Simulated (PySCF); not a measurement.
Molecule: `InChI=1S/C4H9FS/c1-2-3-6-4-5/h2-4H2,1H3`.

Bonds (- single, = double, # triple, : aromatic): C1-C2, C2-C3, C3-S4, S4-C5, C5-F6. C1 carries H7, H8, H9; C2 carries H10, H11; C3 carries H12, H13; C5 carries H14, H15.

Frames of a GFN2-xTB Langevin trajectory at 200 K; GIAO PBE0/pcSseg-1 shieldings in PySCF 2.14.0 with density-fitted response routines, gas phase, non-relativistic; equivalent atoms averaged within each frame.

Shifts are taken against calculated references (same method and geometry level): 13C (σ = 186.93 ppm), 1H (σ = 31.72 ppm) against TMS; 33S (σ = 503.73 ppm) against CS2; CFCl3 for 19F (σ = 170.95 ppm). The references are static minima.

Question: How do the shifts (ppm) fluctuate along the trajectory?

Answer: 
| time (fs) | C5 | C3 | C2 | C1 | S4 | F6 | H14/H15 | H12/H13 | H10/H11 | H7/H8/H9 |
| --- | --- | --- | --- | --- | --- | --- | --- | --- | --- | --- |
| optimised geometry | 89.3 | 35.1 | 27.6 | 16.3 | 55 | -226.3 | 5.68 | 2.52 | 1.63 | 1.07 |
| 250 | 98.3 | 46.2 | 34.8 | 16.7 | 88 | -207.1 | 5.56 | 2.84 | 1.69 | 1.32 |
| 425 | 84.8 | 38.7 | 37.9 | 15.8 | 61 | -219.7 | 5.58 | 2.46 | 1.61 | 1.25 |
| 625 | 91.7 | 34.4 | 39.8 | 20.6 | 67 | -228.1 | 5.81 | 2.54 | 2.89 | 1.84 |
| 800 | 89.6 | 38.9 | 31.2 | 13.5 | 79 | -227.9 | 5.50 | 2.23 | 1.06 | 0.84 |
| 1000 | 92.4 | 30.4 | 30.1 | 11.8 | 108 | -213.2 | 6.76 | 2.30 | 2.14 | 0.91 |
| mean of frames | 91.4 | 37.7 | 34.8 | 15.7 | 80 | -219.2 | 5.84 | 2.48 | 1.88 | 1.23 |
| standard deviation | 4.9 | 5.9 | 4.2 | 3.4 | 19 | 9.2 | 0.53 | 0.24 | 0.68 | 0.40 |

5 frames give an uncertainty of the mean of about the standard deviation over 2.2 at best, since frames this close in time may not be independent; classical motion lacks zero-point vibration, and the reference would need the same averaging.

Time and hardware: 6 timed runs behind this (PBE0/pcSseg-1 NMR shielding; inputs of 15 atoms) took 15 to 17 s of wall time each (median 15 s), on one thread of Intel Xeon Platinum 8488C (where recorded). Some hosts were shared, so the times are rough.
